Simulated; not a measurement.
# C3H6N (charge +1): shift of H8 from C4 to C2

Aim: the minimum-energy path and barrier of the shift of H8 from C4 to C2. The ends are relaxed first, then joined by a nudged elastic band. SMILES of the start: C#C[NH2+]C.

Method: UKS PBE0-D4/def2-SVP.

## 1. Starting point

Bond lengths: C1–C2 1.194 Å, C2–N3 1.398 Å, N3–C4 1.486 Å, C1–H5 1.053 Å, N3–H6 1.032 Å, N3–H7 1.032 Å, C4–H8 1.089 Å, C4–H9 1.089 Å, C4–H10 1.088 Å. Angles: C1–C2–N3 177.9°, C2–C1–H5 178.9°, C2–N3–C4 112.3°, C2–N3–H6 108.6°, C2–N3–H7 108.6°, C4–N3–H6 109.7°, C4–N3–H7 109.6°, H6–N3–H7 107.9°, N3–C4–H8 109.8°, N3–C4–H9 109.8°, N3–C4–H10 110.0°, H8–C4–H9 108.6°, H8–C4–H10 109.3°, H9–C4–H10 109.3°.

Structure file:

```xyz
10

C    -1.4250    0.8849   -1.4564
C    -0.4492    0.5965   -0.8324
N     0.6651    0.2297   -0.0723
C     0.3265   -0.7591    0.9844
H    -2.2747    1.1528   -2.0186
H     1.0625    1.0784    0.3604
H     1.3787   -0.1677   -0.7035
H    -0.0842   -1.6591    0.5292
H    -0.4185   -0.3387    1.6580
H     1.2187   -1.0176    1.5513
```

## 2. End point A

Input file input.yaml:

```yaml
crystal:
  periodic: [false, false, false]
  atoms:
    - { symbol: C, position_ang: [-1.42496, 0.88487, -1.45644] }
    - { symbol: C, position_ang: [-0.44923, 0.59649, -0.83239] }
    - { symbol: "N", position_ang: [0.66509, 0.22968, -0.07234] }
    - { symbol: C, position_ang: [0.32654, -0.75915, 0.98436] }
    - { symbol: H, position_ang: [-2.27469, 1.15279, -2.01858] }
    - { symbol: H, position_ang: [1.06254, 1.07838, 0.36038] }
    - { symbol: H, position_ang: [1.37868, -0.16772, -0.70351] }
    - { symbol: H, position_ang: [-0.08417, -1.65908, 0.52919] }
    - { symbol: H, position_ang: [-0.41852, -0.33867, 1.65799] }
    - { symbol: H, position_ang: [1.21873, -1.0176, 1.55134] }
total_charge: 1
magnetization:
  spin_polarized: true
basis:
  gaussian: { orbitals: def2-SVP }
hamiltonian:
  xc: pbe0
  dispersion: d4
relax:
  f_tol: 0.02
  max_steps: 50
```

The run is started by

```console
dft run input.yaml --threads 2 --pin off --max-ram 3072MiB --backend cpu --events-out ev --progress --plain --runs-dir out
```

The program printed:

```text
Warning: RAYON_NUM_THREADS=2 ignored (pool sized by the plan → 2); use --threads N
The last accepted step is kept in <dir> (removed where the run ends without a failure and the disk answers)
Engine: dft, aarch64-unknown-linux-gnu
Functional definition: PBE0
  parameter a = 0.25
  parameter kappa = 0.804
  parameter beta = 0.06672455060314922
  exchange = (1 - a)*pbe_x(kappa = kappa, mu = beta*pi^2/3) + a*exact_x
  correlation = pbe_c(beta = beta)
982 factors; integrals over basis functions are off by at most 2.8e-4 eV
mean field evaluation 1: about -4671.5378 eV, gradient 4.1e1 eV
mean field evaluation 2: about -4672.8923 eV, gradient 3.8e1 eV
mean field evaluation 4: about -4679.8198 eV, gradient 2.8e0 eV
mean field evaluation 8: about -4679.8964 eV, gradient 1.8e-2 eV
mean field -4679.89640834 eV, -171.9830208588 hartree, gradient 5.6e-5 eV, S^2 0.000000; 0 other end points of the search recorded, 0 dependent functions left out
the calculation of the forces begins
reference -4679.89643015 eV, -171.9830216603 hartree; 15, 15 occupied and 71, 71 virtual orbitals, 982 factors
relax step   1: F+E_penalty+E_count = -4679.99986875 eV  Δ(F+E_penalty+E_count) = +0.000e0 eV  max|allowed force component| = 9.063e-1 eV/Å  Δτ_max = 0.0000 Å  (27 SCF iters, accepted)
these checks for a lower state are left out or cut short: starts, cluster_reference, orbital_swaps, neighbouring_geometries, increment
982 factors; integrals over basis functions are off by at most 2.8e-4 eV
mean field evaluation 16: about -4679.8863 eV, gradient 1.6e0 eV
mean field -4679.93857674 eV, -171.9845705190 hartree, gradient 2.5e-5 eV, S^2 0.000000; 0 other end points of the search recorded, 0 dependent functions left out
the calculation of the forces begins
reference -4679.93859848 eV, -171.9845713177 hartree; 15, 15 occupied and 71, 71 virtual orbitals, 982 factors
relax step   2: F+E_penalty+E_count = -4680.04155087 eV  Δ(F+E_penalty+E_count) = -4.168e-2 eV  max|allowed force component| = 3.072e-1 eV/Å  Δτ_max = 0.0444 Å  (33 SCF iters, accepted)
these checks for a lower state are left out or cut short: starts, cluster_reference, orbital_swaps, neighbouring_geometries, increment
982 factors; integrals over basis functions are off by at most 2.8e-4 eV
mean field -4679.94393076 eV, -171.9847672755 hartree, gradient 2.5e-5 eV, S^2 0.000000; 0 other end points of the search recorded, 0 dependent functions left out
the calculation of the forces begins
reference -4679.94395247 eV, -171.9847680734 hartree; 15, 15 occupied and 71, 71 virtual orbitals, 982 factors
relax step   3: F+E_penalty+E_count = -4680.04666909 eV  Δ(F+E_penalty+E_count) = -5.118e-3 eV  max|allowed force component| = 7.261e-2 eV/Å  Δτ_max = 0.0179 Å  (33 SCF iters, accepted)
these checks for a lower state are left out or cut short: starts, cluster_reference, orbital_swaps, neighbouring_geometries, increment
982 factors; integrals over basis functions are off by at most 2.8e-4 eV
mean field evaluation 32: about -4679.9441 eV, gradient 8.4e-5 eV
mean field -4679.94413700 eV, -171.9847748546 hartree, gradient 6.7e-6 eV, S^2 0.000000; 0 other end points of the search recorded, 0 dependent functions left out
the calculation of the forces begins
reference -4679.94415870 eV, -171.9847756523 hartree; 15, 15 occupied and 71, 71 virtual orbitals, 982 factors
relax step   4: F+E_penalty+E_count = -4680.04686788 eV  Δ(F+E_penalty+E_count) = -1.988e-4 eV  max|allowed force component| = 3.120e-2 eV/Å  Δτ_max = 0.0014 Å  (27 SCF iters, accepted)
these checks for a lower state are left out or cut short: starts, cluster_reference, orbital_swaps, neighbouring_geometries, increment
982 factors; integrals over basis functions are off by at most 2.8e-4 eV
mean field -4679.94420289 eV, -171.9847772759 hartree, gradient 6.6e-5 eV, S^2 0.000000; 0 other end points of the search recorded, 0 dependent functions left out
the calculation of the forces begins
reference -4679.94422459 eV, -171.9847780736 hartree; 15, 15 occupied and 71, 71 virtual orbitals, 982 factors
relax step   5: F+E_penalty+E_count = -4680.04692742 eV  Δ(F+E_penalty+E_count) = -5.954e-5 eV  max|allowed force component| = 1.904e-2 eV/Å  Δτ_max = 0.0013 Å  (24 SCF iters, accepted)
982 factors; integrals over basis functions are off by at most 2.8e-4 eV
mean field -4679.94420289 eV, -171.9847772759 hartree, gradient 6.6e-5 eV, S^2 0.000000; 1 other end points of the search recorded, 0 dependent functions left out
the calculation of the forces begins
reference -4679.94422459 eV, -171.9847780736 hartree; 15, 15 occupied and 71, 71 virtual orbitals, 982 factors
Total energy: -4680.04694912 eV, -171.9885531305 hartree
Atom 0 at    -1.432003     0.904400    -1.480944 Å, force     0.019039     0.011709    -0.009016 eV/Å
Atom 1 at    -0.463092     0.598726    -0.837812 Å, force    -0.015897    -0.013224     0.013041 eV/Å
Atom 2 at     0.641419     0.220299    -0.068197 Å, force     0.005471    -0.001944     0.002908 eV/Å
Atom 3 at     0.331914    -0.784295     1.015375 Å, force     0.002460     0.009753    -0.010707 eV/Å
Atom 4 at    -2.293927     1.187595    -2.066479 Å, force    -0.006944    -0.002746     0.000909 eV/Å
Atom 5 at     1.062857     1.063196     0.356786 Å, force    -0.002509     0.000290    -0.000827 eV/Å
Atom 6 at     1.372968    -0.162059    -0.690557 Å, force    -0.002543     0.000049    -0.001162 eV/Å
Atom 7 at    -0.072014    -1.683555     0.536601 Å, force    -0.000580    -0.001883    -0.000220 eV/Å
Atom 8 at    -0.412183    -0.339300     1.685708 Å, force    -0.001136     0.000261     0.001631 eV/Å
Atom 9 at     1.264070    -1.005016     1.549520 Å, force     0.002638    -0.002265     0.003443 eV/Å
Dipole moment:     0.499628    -0.021584     0.173296 e Å
```

Run time: 14 s. Hardware: 2 threads of Arm Neoverse V1, shared host; peak memory 0.2 GiB.

Step by step:

| step | energy from step 1 (eV) | largest force component (eV/Å) |
| --- | --- | --- |
| 1 | 0.0000 | 0.9063 |
| 2 | -0.0417 | 0.3072 |
| 3 | -0.0468 | 0.0726 |
| 4 | -0.0470 | 0.0312 |
| 5 | -0.0471 | 0.0190 |

Step 1 is the start.

After: Bond lengths: C1–C2 1.202 Å, C2–N3 1.398 Å, N3–C4 1.510 Å, C1–H5 1.080 Å, N3–H6 1.034 Å, N3–H7 1.034 Å, C4–H8 1.096 Å, C4–H9 1.096 Å, C4–H10 1.097 Å. Angles: C1–C2–N3 178.4°, C2–C1–H5 179.2°, C2–N3–C4 114.4°, C2–N3–H6 109.1°, C2–N3–H7 109.1°, C4–N3–H6 109.3°, C4–N3–H7 109.3°, H6–N3–H7 105.1°, N3–C4–H8 107.9°, N3–C4–H9 107.9°, N3–C4–H10 108.0°, H8–C4–H9 110.5°, H8–C4–H10 111.2°, H9–C4–H10 111.2°.

## 3. Relaxing end B

The second end starts from a geometry with the move made by hand.

input.yaml, as its differences from that of step 2:

```diff
@@ -10,3 +10,3 @@
     - { symbol: H, position_ang: [1.37868, -0.16772, -0.70351] }
-    - { symbol: H, position_ang: [-0.08417, -1.65908, 0.52919] }
+    - { symbol: H, position_ang: [0.49696, 0.83041, -1.32035] }
     - { symbol: H, position_ang: [-0.41852, -0.33867, 1.65799] }
```

The run is started by

```console
dft run input.yaml --threads 2 --pin off --max-ram 3072MiB --backend cpu --events-out ev --progress --plain --runs-dir out
```

The program printed, shortened:

```text
Warning: RAYON_NUM_THREADS=2 ignored (pool sized by the plan → 2); use --threads N
[...]
[... 1 set-up line as earlier in the session ...]
[...]
986 factors; integrals over basis functions are off by at most 2.7e-4 eV
[...]
mean field -4672.85638192 eV, -171.7243046597 hartree, gradient 2.6e-5 eV, S^2 1.002719; 3 other end points of the search recorded, 0 dependent functions left out
[...]
reference -4672.85640440 eV, -171.7243054858 hartree; 15, 15 occupied and 71, 71 virtual orbitals, 986 factors
[...]
relax step  10: F+E_penalty+E_count = -4677.81051388 eV  Δ(F+E_penalty+E_count) = -3.133e-2 eV  max|allowed force component| = 2.916e-1 eV/Å  Δτ_max = 0.2000 Å  (37 SCF iters, accepted)
[...]
relax step  12: F+E_penalty+E_count = -4678.00135557 eV  Δ(F+E_penalty+E_count) = -1.690e-1 eV  max|allowed force component| = 1.497e0 eV/Å  Δτ_max = 0.1972 Å  (45 SCF iters, accepted)
[...]
relax step  13: F+E_penalty+E_count = -4679.08132100 eV  Δ(F+E_penalty+E_count) = -1.080e0 eV  max|allowed force component| = 2.580e0 eV/Å  Δτ_max = 0.1955 Å  (55 SCF iters, accepted)
[...]
```

## 4. The output, continued: end point B relaxed

Output, continued:

```text
986 factors; integrals over basis functions are off by at most 6.5e-4 eV
mean field -4680.44261705 eV, -172.0030936585 hartree, gradient 1.6e-5 eV, S^2 0.000000; 0 other end points of the search recorded, 0 dependent functions left out
the calculation of the forces begins
reference -4680.44263831 eV, -172.0030944401 hartree; 15, 15 occupied and 71, 71 virtual orbitals, 986 factors
relax step  14: F+E_penalty+E_count = -4680.55274265 eV  Δ(F+E_penalty+E_count) = -1.471e0 eV  max|allowed force component| = 1.966e0 eV/Å  Δτ_max = 0.1949 Å  (32 SCF iters, accepted)
these checks for a lower state are left out or cut short: starts, cluster_reference, orbital_swaps, neighbouring_geometries, increment
986 factors; integrals over basis functions are off by at most 7.0e-4 eV
mean field -4680.67964500 eV, -172.0118042753 hartree, gradient 1.1e-5 eV, S^2 0.000000; 0 other end points of the search recorded, 0 dependent functions left out
the calculation of the forces begins
reference -4680.67966682 eV, -172.0118050768 hartree; 15, 15 occupied and 71, 71 virtual orbitals, 986 factors
relax step  15: F+E_penalty+E_count = -4680.78936982 eV  Δ(F+E_penalty+E_count) = -2.366e-1 eV  max|allowed force component| = 6.229e0 eV/Å  Δτ_max = 0.1947 Å  (35 SCF iters, accepted)
these checks for a lower state are left out or cut short: starts, cluster_reference, orbital_swaps, neighbouring_geometries, increment
986 factors; integrals over basis functions are off by at most 8.0e-4 eV
mean field evaluation 160: about -4681.1355 eV, gradient 1.5e-5 eV
mean field -4681.13546980 eV, -172.0285555276 hartree, gradient 1.5e-5 eV, S^2 0.000000; 0 other end points of the search recorded, 0 dependent functions left out
the calculation of the forces begins
reference -4681.13549118 eV, -172.0285563134 hartree; 15, 15 occupied and 71, 71 virtual orbitals, 986 factors
relax step  16: F+E_penalty+E_count = -4681.24592268 eV  Δ(F+E_penalty+E_count) = -4.566e-1 eV  max|allowed force component| = 1.344e0 eV/Å  Δτ_max = 0.1589 Å  (31 SCF iters, accepted)
these checks for a lower state are left out or cut short: starts, cluster_reference, orbital_swaps, neighbouring_geometries, increment
986 factors; integrals over basis functions are off by at most 7.5e-4 eV
mean field -4681.21543132 eV, -172.0314940593 hartree, gradient 1.2e-5 eV, S^2 0.000000; 0 other end points of the search recorded, 0 dependent functions left out
the calculation of the forces begins
reference -4681.21545257 eV, -172.0314948403 hartree; 15, 15 occupied and 71, 71 virtual orbitals, 986 factors
relax step  17: F+E_penalty+E_count = -4681.32601121 eV  Δ(F+E_penalty+E_count) = -8.009e-2 eV  max|allowed force component| = 6.021e-1 eV/Å  Δτ_max = 0.0614 Å  (33 SCF iters, accepted)
these checks for a lower state are left out or cut short: starts, cluster_reference, orbital_swaps, neighbouring_geometries, increment
986 factors; integrals over basis functions are off by at most 7.6e-4 eV
mean field -4681.24962360 eV, -172.0327506024 hartree, gradient 1.4e-5 eV, S^2 0.000000; 0 other end points of the search recorded, 0 dependent functions left out
the calculation of the forces begins
reference -4681.24964491 eV, -172.0327513855 hartree; 15, 15 occupied and 71, 71 virtual orbitals, 986 factors
relax step  18: F+E_penalty+E_count = -4681.36025278 eV  Δ(F+E_penalty+E_count) = -3.424e-2 eV  max|allowed force component| = 2.374e-1 eV/Å  Δτ_max = 0.0921 Å  (32 SCF iters, accepted)
these checks for a lower state are left out or cut short: starts, cluster_reference, orbital_swaps, neighbouring_geometries, increment
986 factors; integrals over basis functions are off by at most 7.7e-4 eV
mean field -4681.25586986 eV, -172.0329801480 hartree, gradient 8.3e-6 eV, S^2 0.000000; 0 other end points of the search recorded, 0 dependent functions left out
the calculation of the forces begins
reference -4681.25589117 eV, -172.0329809313 hartree; 15, 15 occupied and 71, 71 virtual orbitals, 986 factors
relax step  19: F+E_penalty+E_count = -4681.36648592 eV  Δ(F+E_penalty+E_count) = -6.233e-3 eV  max|allowed force component| = 1.072e-1 eV/Å  Δτ_max = 0.0242 Å  (33 SCF iters, accepted)
these checks for a lower state are left out or cut short: starts, cluster_reference, orbital_swaps, neighbouring_geometries, increment
986 factors; integrals over basis functions are off by at most 7.7e-4 eV
mean field -4681.25841219 eV, -172.0330735769 hartree, gradient 8.2e-6 eV, S^2 0.000000; 0 other end points of the search recorded, 0 dependent functions left out
the calculation of the forces begins
reference -4681.25843349 eV, -172.0330743598 hartree; 15, 15 occupied and 71, 71 virtual orbitals, 986 factors
relax step  20: F+E_penalty+E_count = -4681.36901995 eV  Δ(F+E_penalty+E_count) = -2.534e-3 eV  max|allowed force component| = 4.920e-2 eV/Å  Δτ_max = 0.0240 Å  (32 SCF iters, accepted)
these checks for a lower state are left out or cut short: starts, cluster_reference, orbital_swaps, neighbouring_geometries, increment
986 factors; integrals over basis functions are off by at most 7.7e-4 eV
mean field evaluation 192: about -4681.2587 eV, gradient 2.8e-4 eV
mean field -4681.25873803 eV, -172.0330855513 hartree, gradient 1.9e-5 eV, S^2 0.000000; 0 other end points of the search recorded, 0 dependent functions left out
the calculation of the forces begins
reference -4681.25875933 eV, -172.0330863340 hartree; 15, 15 occupied and 71, 71 virtual orbitals, 986 factors
relax step  21: F+E_penalty+E_count = -4681.36934585 eV  Δ(F+E_penalty+E_count) = -3.259e-4 eV  max|allowed force component| = 1.427e-2 eV/Å  Δτ_max = 0.0073 Å  (27 SCF iters, accepted)
986 factors; integrals over basis functions are off by at most 7.7e-4 eV
mean field -4681.25873803 eV, -172.0330855513 hartree, gradient 1.9e-5 eV, S^2 0.000000; 1 other end points of the search recorded, 0 dependent functions left out
the calculation of the forces begins
reference -4681.25875933 eV, -172.0330863340 hartree; 15, 15 occupied and 71, 71 virtual orbitals, 986 factors
Total energy: -4681.36936715 eV, -172.0371510966 hartree
Atom 0 at    -1.021449     0.249065    -0.610921 Å, force     0.010046    -0.003916     0.014186 eV/Å
Atom 1 at     0.048978     0.842470    -1.138427 Å, force    -0.014272     0.000989    -0.008017 eV/Å
Atom 2 at     0.973441     0.401931    -0.069076 Å, force     0.010825    -0.001073     0.006088 eV/Å
Atom 3 at    -0.243206    -0.287320     0.554965 Å, force    -0.000062    -0.006247     0.006357 eV/Å
Atom 4 at    -2.069745     0.170585    -0.898668 Å, force     0.003345     0.006983    -0.010118 eV/Å
Atom 5 at     1.391837     1.149896     0.502573 Å, force    -0.004803    -0.004940    -0.001856 eV/Å
Atom 6 at     1.731225    -0.232187    -0.360447 Å, force    -0.004561     0.003040     0.001147 eV/Å
Atom 7 at     0.339145     1.450362    -1.996565 Å, force    -0.002089    -0.000336    -0.001405 eV/Å
Atom 8 at    -0.468959     0.121235     1.551296 Å, force     0.000652     0.002859    -0.003517 eV/Å
Atom 9 at    -0.100126    -1.376558     0.615731 Å, force     0.000920     0.002641    -0.002864 eV/Å
Dipole moment:     0.479755     0.001789     0.186152 e Å
```

It took 57 s on 2 threads of Arm Neoverse V1, shared host; peak memory 0.23 GiB.

Step by step:

| step | energy from step 1 (eV) | largest force component (eV/Å) |
| --- | --- | --- |
| 1 | 0.0000 | 6.9815 |
| 2 | -2.2348 | 4.4865 |
| 3 | -3.5364 | 2.8465 |
| 4 | -4.0239 | 2.9419 |
| 5 | -4.4991 | 1.5809 |
| 6 | -4.7267 | 1.0160 |
| 7 | -4.7760 | 0.4293 |
| 8 | -4.7906 | 0.4440 |
| 9 | -4.8154 | 0.4417 |
| 10 | -4.8467 | 0.2916 |
| 11 | -4.8686 | 0.3324 |
| 12 | -5.0376 | 1.4971 |
| 13 | -6.1175 | 2.5803 |
| 14 | -7.5889 | 1.9665 |
| 15 | -7.8256 | 6.2290 |
| 16 | -8.2821 | 1.3439 |
| 17 | -8.3622 | 0.6021 |
| 18 | -8.3965 | 0.2374 |
| 19 | -8.4027 | 0.1072 |
| 20 | -8.4052 | 0.0492 |
| 21 | -8.4056 | 0.0143 |

Step 1 is the start.

After: Bond lengths: C1–C2 1.333 Å, C2–N3 1.481 Å, C1–C4 1.501 Å, N3–C4 1.531 Å, C1–H5 1.090 Å, N3–H6 1.030 Å, N3–H7 1.030 Å, C2–H8 1.091 Å, C4–H9 1.100 Å, C4–H10 1.100 Å. Angles (14 of 18 angles, heavy atoms first): C1–C2–N3 94.8°, C2–C1–C4 92.9°, C2–N3–C4 86.1°, C1–C4–N3 86.2°, C1–C2–H8 140.6°, N3–C2–H8 124.6°, C2–C1–H5 134.4°, C4–C1–H5 132.7°, C2–N3–H6 116.0°, C2–N3–H7 116.0°, C4–N3–H6 115.0°, C4–N3–H7 115.0°, C1–C4–H9 117.7°, C1–C4–H10 117.7°.

Pairs that crossed the distance rule for bonds on the way: came closer C1–C4.

(Continued in part 2 of 2.)
